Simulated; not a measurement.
Harmonic frequencies (cm⁻¹) at PBE0-D4/def2-TZVP from the program: 93, 139, 177, 252, 340, 514, 595, 728, 753, 837, 914, 928, 946, 950, 1025, 1063, 1100, 1222, 1238, 1329, 1366, 1403, 1443, 1482, 1489, 1496, 2211, 2213, 2217, 3029, 3039, 3042, 3059, 3084, 3115, 3119.

Each molecule was computed in one conformer, which needn't be the lowest.

(1) Which molecule is it?
A. `CCC(C)Cl`
B. `CCC[SiH3]`
C. `C[SiH](C)C`
D. `CC[SiH2]C`

Answers

(1) B.

Wall-clock times of runs on species here: PBE0-D4/def2-TZVP vibrational analysis (4 runs), 1.9 to 4.1 min each. They ran on 4 threads of various Arm Neoverse and Intel Xeon processors (where recorded). Some shared hosts; development build.
